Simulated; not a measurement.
Input file:

```yaml
crystal:
  periodic: [false, false, false]
  atoms:
    - {symbol: Ge, position_ang: [-0.012410, -0.259999, 0.699649]}
    - {symbol: O, position_ang: [-0.013243, 1.375843, 0.181927]}
    - {symbol: S, position_ang: [0.034721, -0.097499, -1.675760]}
basis:
  gaussian: {orbitals: "6-31G*", fitting: {mean_field: def2-universal-jkfit}}
magnetization: {spin_polarized: true, initial_magnetization: 2}
hamiltonian: {xc: {name: PBE0}}
correlation: {method: ccsd, electrons: outside_noble_gas, diis_vectors: 1}
scf: {lower_state_search: light}
```

```sh
$ dft run in.yaml --threads 1 --pin off --events-out ev --progress --plain --max-ram 2393MiB
```

Log:

```
471 factors; integrals over basis functions are off by at most 9.1e-2 eV
mean field evaluation 1: about -69369.8198 eV, gradient 4.2e1 eV
mean field evaluation 2: about -69369.8157 eV, gradient 4.2e1 eV
mean field evaluation 4: about -69375.1855 eV, gradient 1.9e1 eV
mean field evaluation 8: about -69377.4186 eV, gradient 1.1e0 eV
mean field evaluation 16: about -69377.4272 eV, gradient 1.0e-3 eV
mean field evaluation 32: about -69377.4269 eV, gradient 5.4e-2 eV
mean field -69377.42715936 eV, -2549.5734223972 hartree, gradient 2.4e-6 eV, S^2 2.038099; 2 other end points of the search recorded, 0 dependent functions left out
20 core orbitals not correlated: weight in the atoms' cores, before any rotation towards them, 0.986 or more for the frozen orbitals, at most 0.013 for the correlated occupied ones
reference -69317.23990015 eV, -2547.3615814179 hartree; 9, 7 occupied and 40, 42 virtual orbitals, 471 factors
second order -10.82996677 eV of doubles, -0.40456062 eV of singles
cycle   1  -10.18700700 eV  change     1.0e0 eV  update   1.8e-1
cycle   2  -10.80137339 eV  change   -6.1e-1 eV  update   9.3e-2
cycle   3  -10.90391080 eV  change   -1.0e-1 eV  update   2.1e-2
cycle   4  -10.92168253 eV  change   -1.8e-2 eV  update   1.1e-2
...
cycle  19  -10.94599591 eV  change    1.3e-4 eV  update   1.0e-4
cycle  20  -10.94610670 eV  change   -1.1e-4 eV  update   8.0e-5
cycle  21  -10.94603505 eV  change    7.2e-5 eV  update   6.6e-5
cycle  22  -10.94611979 eV  change   -8.5e-5 eV  update   5.0e-5
cycle  23  -10.94606795 eV  change    5.2e-5 eV  update   4.1e-5
cycle  24  -10.94611151 eV  change   -4.4e-5 eV  update   3.2e-5
cycle  25  -10.94608264 eV  change    2.9e-5 eV  update   2.7e-5
cycle  26  -10.94611535 eV  change   -3.3e-5 eV  update   2.1e-5
cycle  27  -10.94609332 eV  change    2.2e-5 eV  update   1.7e-5
cycle  28  -10.94611145 eV  change   -1.8e-5 eV  update   1.4e-5
Total energy: -69328.18601160 eV, -2547.7638435940 hartree
```

Ran on 1 thread of AMD EPYC 7B13, shared host: 8 s wall, 0.22 GiB peak host memory.
